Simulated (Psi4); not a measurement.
# C2H3F3 (1,1,2-trifluoroethane) at OMP2/def2-SVP (density fitting for correlation), part 2 of 2

Psi4 1.11.

**3. The doublet cation at the same level**

Contents of c2h3f3.xyz:

```xyz
8
C2H3F3
F     -1.142800    -0.681000     1.163100
C     -0.188200     0.195100     0.711800
C      0.172900    -0.152400    -0.711300
F      0.824200    -1.335800    -0.756500
F      1.011700     0.803600    -1.182200
H      0.701700     0.118900     1.342500
H     -0.588500     1.211500     0.747300
H     -0.698800    -0.217000    -1.370500
```

Contents of run.py:

```python
import numpy as np
from ase.calculators.psi4 import Psi4
from ase.io import read

mol = read('c2h3f3.xyz')
calc = Psi4(atoms=mol, method='omp2', basis='def2-SVP', memory='1600MB', num_threads=1, charge=1, multiplicity=2, label='c2h3f3', reference='uhf')
calc.psi4.set_options({'puream': True, 'e_convergence': 1e-09, 'd_convergence': 1e-08, 'scf_type': 'pk', 'num_frozen_docc': 5, 'maxiter': 200})
mol.calc = calc

print(f'energy: {mol.get_potential_energy():.6f} eV')
```

On the command line:

```bash
$ python run.py
```

c2h3f3.dat:

```text
=> Loading Basis Set <=

    Name: DEF2-SVP
    Role: ORBITAL
    Keyword: BASIS

         ---------------------------------------------------------
                                   SCF
                              UHF Reference
                        1 Threads,   1525 MiB Core
         ---------------------------------------------------------

  ==> Geometry <==

    Molecular point group: c1
    Full point group: C1

    Geometry (in Angstrom), charge = 1, multiplicity = 2:

       Center              X                  Y                   Z               Mass
    ------------   -----------------  -----------------  -----------------  -----------------
         F           -1.290314936165    -0.426123951512     1.329779983346    18.998403162730
         C           -0.335714936165     0.449976048488     0.878479983346    12.000000000000
         C            0.025385063835     0.102476048488    -0.544620016654    12.000000000000
[... 4 lines of this table left out ...]
         H           -0.846314936165     0.037876048488    -1.203820016654     1.007825032230

  Running in c1 symmetry.

  Rotational constants: A =      0.30543  B =      0.12178  C =      0.09401 [cm^-1]
  Rotational constants: A =   9156.49358  B =   3650.86436  C =   2818.35726 [MHz]
  Nuclear repulsion =  191.359785586364609

  Charge       = 1
  Multiplicity = 2
  Electrons    = 41
  Nalpha       = 21
  Nbeta        = 20

  ==> Algorithm <==

  SCF Algorithm Type is PK.
  DIIS enabled.
  MOM disabled.
  Fractional occupation disabled.
  Guess Type is SAD.
  Energy threshold   = 1.00e-09
  Density threshold  = 1.00e-08
  Integral threshold = 1.00e-12

  ==> Primary Basis <==

  Basis Set: DEF2-SVP
    Blend: DEF2-SVP
    Number of shells: 39
    Number of basis functions: 85
    Number of Cartesian functions: 90
    Spherical Harmonics?: true
    Max angular momentum: 2

  ==> Integral Setup <==

  Using in-core PK algorithm.
   Calculation information:
      Number of atoms:                   8
      Number of AO shells:              39
      Number of primitives:             75
      Number of atomic orbitals:        90
      Number of basis functions:        85

      Integral cutoff                 1.00e-12
      Number of threads:                 1

  Performing in-core PK
  Using 13362680 doubles for integral storage.
  We computed 283033 shell quartets total.
  Whereas there are 304590 unique shell quartets.

  ==> DiskJK: Disk-Based J/K Matrices <==

    J tasked:                  Yes
    K tasked:                  Yes
    wK tasked:                  No
    Memory [MiB]:             1144
    Schwarz Cutoff:          1E-12

  Minimum eigenvalue in the overlap matrix is 3.7429313484E-03.
  Reciprocal condition number of the overlap matrix is 7.2725880365E-04.
    Using symmetric orthogonalization.

  ==> Pre-Iterations <==

  SCF Guess: Superposition of Atomic Densities via on-the-fly atomic UHF (no occupation information).

   -------------------------
    Irrep   Nso     Nmo
   -------------------------
     A         85      85
   -------------------------
    Total      85      85
   -------------------------

  ==> Iterations <==

                        Total Energy        Delta E     RMS |[F,P]|

   @UHF iter SAD:  -374.80272385131946   -3.74803e+02   0.00000e+00
   @UHF iter   1:  -374.87346058342257   -7.07367e-02   6.05814e-03 DIIS/ADIIS
   @UHF iter   2:  -374.97110727597226   -9.76467e-02   3.56832e-03 DIIS/ADIIS
   @UHF iter   3:  -375.00502203196334   -3.39148e-02   8.40403e-04 DIIS/ADIIS
   @UHF iter   4:  -375.00817746455203   -3.15543e-03   2.72203e-04 DIIS/ADIIS
   @UHF iter   5:  -375.00913352386277   -9.56059e-04   1.54740e-04 DIIS/ADIIS
   @UHF iter   6:  -375.00977854082203   -6.45017e-04   1.06384e-04 DIIS/ADIIS
   @UHF iter   7:  -375.01013738991230   -3.58849e-04   7.65665e-05 DIIS
   @UHF iter   8:  -375.01039772010535   -2.60330e-04   5.23464e-05 DIIS
   @UHF iter   9:  -375.01054151107616   -1.43791e-04   3.29146e-05 DIIS
   @UHF iter  10:  -375.01060845999558   -6.69489e-05   1.94755e-05 DIIS
   @UHF iter  11:  -375.01063057833039   -2.21183e-05   1.16273e-05 DIIS
   @UHF iter  12:  -375.01063531983539   -4.74150e-06   6.48180e-06 DIIS
   @UHF iter  13:  -375.01063708056967   -1.76073e-06   3.57782e-06 DIIS
   @UHF iter  14:  -375.01063763774414   -5.57174e-07   2.18049e-06 DIIS
   @UHF iter  15:  -375.01063779497315   -1.57229e-07   1.35098e-06 DIIS
   @UHF iter  16:  -375.01063785126973   -5.62966e-08   9.82213e-07 DIIS
   @UHF iter  17:  -375.01063788922437   -3.79546e-08   7.12110e-07 DIIS
   @UHF iter  18:  -375.01063791493590   -2.57115e-08   4.32428e-07 DIIS
   @UHF iter  19:  -375.01063792557329   -1.06374e-08   2.22467e-07 DIIS
   @UHF iter  20:  -375.01063792748613   -1.91284e-09   1.20064e-07 DIIS
   @UHF iter  21:  -375.01063792785226   -3.66128e-10   7.16102e-08 DIIS
   @UHF iter  22:  -375.01063792794503   -9.27685e-11   3.89581e-08 DIIS
   @UHF iter  23:  -375.01063792798146   -3.64366e-11   2.42183e-08 DIIS
   @UHF iter  24:  -375.01063792800829   -2.68301e-11   1.14924e-08 DIIS
   @UHF iter  25:  -375.01063792801619   -7.90124e-12   5.40588e-09 DIIS
  Energy and wave function converged.

  ==> Post-Iterations <==

   @Spin Contamination Metric:   1.382263144E-02
   @S^2 Expected:                7.500000000E-01
   @S^2 Observed:                7.638226314E-01
   @S   Expected:                5.000000000E-01
   @S   Observed:                5.000000000E-01

    Orbital Energies [Eh]
    ---------------------

    Alpha Occupied:

[... 35 lines left out ...]
    Final Occupation by Irrep:
[... 6 lines left out ...]
  @UHF Final Energy:  -375.01063792801619
[... 3 lines left out ...]
    Nuclear Repulsion Energy =            191.3597855863646089
    One-Electron Energy =                -889.5428934968645081
    Two-Electron Energy =                 323.1724699824836762
    Total Energy =                       -375.0106379280161946
[... 23 lines left out ...]
 Dipole X            :          0.6614936           -1.2002167           -0.5387231
 Dipole Y            :         -1.1840750            2.1837562            0.9996812
 Dipole Z            :         -1.1235729            1.4030447            0.2794718
[... 47 lines left out ...]
  DIE_IF_NOT_CONVERGED          => (empty)
[... 9 lines left out ...]
  E_CONVERGENCE                 => 1e-09           !
[... 16 lines left out ...]
  LS_THC_WEIGHTS_TOLERANCE      => (empty)
[... 1 line left out ...]
  MAX_MOGRAD_CONVERGENCE        => (empty)
[... 1 line left out ...]
  MBIS_D_CONVERGENCE            => (empty)
[... 30 lines left out ...]
  PCG_CONVERGENCE               => (empty)
[... 21 lines left out ...]
  RESTRICTED_UOCC               => (empty)
  RMS_MOGRAD_CONVERGENCE        => (empty)
  R_CONVERGENCE                 => (empty)
  SCF_TYPE                      => PK              !
  SCREENING                     => (empty)
  SCS_TYPE                      => (empty)
  SOCC                          => (empty)
  SOS_TYPE                      => (empty)
  TRIPLES_IABC_TYPE             => (empty)
  WFN                           => (empty)
  WFN_TYPE                      => DF-OMP2         !
  WRITER_FILE_LABEL             => (empty)
  ZORA_BASIS_TOLERANCE          => (empty)
  ZORA_NR_DEBUG                 => (empty)
  ZORA_PRUNING_SCHEME           => (empty)
  ZORA_RADIAL_POINTS            => (empty)
  ZORA_SPHERICAL_POINTS         => (empty)

	Warning: cc_lambda option is changed to TRUE
	For this residual convergence, default PCG convergence is:     1.00e-07
	For this energy convergence, default RMS orbital gradient is:     3.16e-07
	For this energy convergence, default MAX orbital gradient is:     2.00e-06

 ==============================================================================
 ==============================================================================
 ==============================================================================

                      DF-OMP2 (DF-OO-MP2)

 ==============================================================================
 ==============================================================================
 ==============================================================================

	MO Hessian type is changed to 'APPROX_DIAG'
	MO spaces...

	 FC   AOCC   BOCC  AVIR   BVIR   FV
	------------------------------------------
	  5    16    15    64     65     0
	Number of basis functions in the DF-HF basis: 435
	Number of basis functions in the DF-CC basis: 282

	Minimum required memory for amplitudes:     24.00 MB

	Computing DF-MP2 energy using SCF MOs (Canonical DF-MP2)...
	=======================================================================
	Nuclear Repulsion Energy (a.u.)    :   191.35978558636461
	DF-HF Energy (a.u.)                :  -375.01063792801619
	REF Energy (a.u.)                  :  -375.01063792801619
	Alpha-Alpha Contribution (a.u.)    :    -0.10733143667025
	Alpha-Beta Contribution (a.u.)     :    -0.60999569430722
	Beta-Beta Contribution (a.u.)      :    -0.11833927316640
	Scaled_SS Correlation Energy (a.u.):    -0.07522356994555
	Scaled_OS Correlation Energy (a.u.):    -0.73199483316866
	DF-SCS-MP2 Total Energy (a.u.)     :  -375.81785633113043
	DF-SOS-MP2 Total Energy (a.u.)     :  -375.80363233061559
	DF-SCS(N)-MP2 Total Energy (a.u.)  :  -375.40781837732874
	DF-MP2 Correlation Energy (a.u.)   :    -0.83566640414387
	DF-MP2 Total Energy (a.u.)         :  -375.84630433216006
	=======================================================================

	Number of alpha independent-pairs:1424
	Number of beta independent-pairs :1375

 ==============================================================================
 ================ Performing DF-OMP2 iterations... ============================
 ==============================================================================
	            Minimizing DF-MP2-L Functional
	            ------------------------------
 Iter       E_total           DE           RMS MO Grad      MAX MO Grad      RMS T2
 ----    ---------------    ----------     -----------      -----------     ----------
	successfully fired up coupled DIIS...
   1     -375.8594738598     -1.31e-02       3.03e-03         4.31e-02        1.96e-05
   2     -375.8633594783     -3.89e-03       2.01e-03         4.40e-02        1.17e-05
   3     -375.8653413789     -1.98e-03       1.57e-03         3.29e-02        8.98e-06
[... 6 lines of this table left out ...]
  10     -375.8692803778     -1.43e-05       8.10e-05         1.78e-03        1.43e-06
[... 39 lines of further cycles ...]
  50     -375.8693195580      1.23e-11       1.72e-07         5.07e-06        1.42e-09
  51     -375.8693195581     -1.04e-10       1.36e-07         3.75e-06        8.48e-09
  52     -375.8693195581     -3.14e-11       1.20e-07         3.16e-06        3.02e-09
[... 6 lines of this table left out ...]
  59     -375.8693195582     -5.00e-12       3.22e-08         6.13e-07        1.71e-09

 ==============================================================================
 ======================== DF-OMP2 ITERATIONS ARE CONVERGED ====================
 ==============================================================================

	Computing MP2 energy using optimized MOs...
	=======================================================================
	Nuclear Repulsion Energy (a.u.)    :   191.35978558636461
	DF-HF Energy (a.u.)                :  -375.01063792801619
	REF Energy (a.u.)                  :  -374.98626939694498
	Alpha-Alpha Contribution (a.u.)    :    -0.11070308716400
	Alpha-Beta Contribution (a.u.)     :    -0.64014786358972
	Beta-Beta Contribution (a.u.)      :    -0.13219920977324
	Scaled_SS Correlation Energy (a.u.):    -0.08096743231241
	Scaled_OS Correlation Energy (a.u.):    -0.76817743630766
	DF-SCS-MP2 Total Energy (a.u.)     :  -375.83541426556508
	DF-SOS-MP2 Total Energy (a.u.)     :  -375.75444683325264
	DF-SCS(N)-MP2 Total Energy (a.u.)  :  -375.41377743955451
	DF-MP2 Correlation Energy (a.u.)   :    -0.85868162945576
	DF-MP2 Total Energy (a.u.)         :  -375.86931955747195
	=======================================================================

	=======================================================================
	================ DF-OMP2 FINAL RESULTS ================================
	=======================================================================
	Nuclear Repulsion Energy (a.u.)    :   191.35978558636461
	DF-HF Energy (a.u.)                :  -375.01063792801619
	REF Energy (a.u.)                  :  -374.98626939694498
	DF-SCS-OMP2 Total Energy (a.u.)    :  -375.83541426556508
	DF-SOS-OMP2 Total Energy (a.u.)    :  -375.75444683325264
	DF-SCS(N)-OMP2 Total Energy (a.u.) :  -375.41377743955451
	DF-OMP2 Correlation Energy (a.u.)  :    -0.85868163021883
	Edfomp2 - Eref (a.u.)              :    -0.88305016129004
	DF-OMP2 Total Energy (a.u.)        :  -375.86931955823502
	=======================================================================

	total time  =         85 seconds =       1.42 minutes
```

On the terminal:

```text
energy: -10227.925149 eV
```

Run time: 89 s. Hardware: 1 thread of AMD EPYC 7R43 (Zen 3), shared host; peak memory 0.31 GiB.

**4. Summary of results**

What follows sums up all 2 parts.

At OMP2/def2-SVP (density fitting for correlation), 5 core orbitals frozen:

```
                                                                  quantity          value
                                              singlet C2H3F3: total energy  -376.31926 Eh
                       singlet C2H3F3: HOMO energy (Hartree–Fock orbitals)      -14.23 eV
                       singlet C2H3F3: LUMO energy (Hartree–Fock orbitals)        5.11 eV
                     singlet C2H3F3: HOMO–LUMO gap (Hartree–Fock orbitals)       19.34 eV
               singlet C2H3F3: correlation energy (5 core orbitals frozen)     -827.9 mEh
                                              doublet cation: total energy  -375.86932 Eh
doublet cation: HOMO energy (Hartree–Fock orbitals) (highest over α and β)      -22.61 eV
 doublet cation: LUMO energy (Hartree–Fock orbitals) (lowest over α and β)      -11.87 eV
               doublet cation: correlation energy (5 core orbitals frozen)     -858.7 mEh
                         doublet cation: ⟨S²⟩ of the reference determinant          0.764
                        vertical ionisation energy (to the doublet cation)      12.244 eV
```

What this shows: Removing an electron at fixed nuclei costs 12.24 eV (282 kcal/mol).
